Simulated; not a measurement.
The gradient vanishes at this geometry of SiH4.

```xyz
5

Si     0.0000    -0.0001     0.0000
H     -0.1424     1.2143    -0.8423
H     -0.6494     0.2309     1.3150
H      1.4409    -0.2940     0.2044
H     -0.6489    -1.1510    -0.6772
```
Charge 0, spin multiplicity 1.

Question: Is this stationary point a minimum or a saddle point for PBE0-D3(BJ)/def2-TZVP, restricted as run? Give the evidence from the Hessian.

Answer: Minimum. Vibrational wavenumbers (cm⁻¹): 907, 907, 907, 969, 969, 2236, 2246, 2246, 2246. The finite-difference Hessian keeps the D3 coordination weights fixed.
